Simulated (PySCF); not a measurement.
Cost against size for one kind of job: GIAO PBE0/pcSseg-1 NMR shielding, non-relativistic, gas phase (PySCF); work: shieldings, charges and field gradients. Hardware: an Arm Neoverse V1 with one thread (shared host). The host was shared with other jobs, so the times are rough.

```json
{"species (SMILES)": "[C]=C=[C]", "atoms": "3", "electrons": "18", "basis functions": "51", "SCF cycles": "12", "wall time": "1.5 s"}
{"species (SMILES)": "C[SiH2]C", "atoms": "11", "electrons": "34", "basis functions": "98", "SCF cycles": "10", "wall time": "5.8 s"}
{"species (SMILES)": "OCC(F)F", "atoms": "9", "electrons": "42", "basis functions": "105", "SCF cycles": "12", "wall time": "5.9 s"}
{"species (SMILES)": "C[CH2][GaH2]", "atoms": "10", "electrons": "50", "basis functions": "110", "SCF cycles": "10", "wall time": "7.2 s"}
{"species (SMILES)": "FC(F)(F)[SiH2][O][GeH3]", "atoms": "12", "electrons": "92", "basis functions": "175", "SCF cycles": "11", "wall time": "?"}
{"species (SMILES)": "C=CO[Si@@H](Cl)[SiH2]CCl", "atoms": "16", "electrons": "96", "basis functions": "204", "SCF cycles": "14", "wall time": "66 s"}
{"species (SMILES)": "N#CCCC(=S)OCC#N", "atoms": "16", "electrons": "80", "basis functions": "207", "SCF cycles": "15", "wall time": "?"}
```

Task: Estimate the withheld figures.

Result: `FC(F)(F)[SiH2][O][GeH3]`: 23 s; `N#CCCC(=S)OCC#N`: 43 s.

Task: With all rows, how does the wall time grow with the number of basis functions N?

Result: A straight line through log(time) against log(N) has slope 2.6 between N = 51 and 207, and the rows scatter about it by a factor of about 1.3 (standard error of the fit). This is a fit to these rows, whose iteration counts differ, not the method's formal scaling.

Task: Which species took longest, and how many times the shortest run?

Result: `C=CO[Si@@H](Cl)[SiH2]CCl`, at 66 s: about 44 times the shortest (1.5 s).
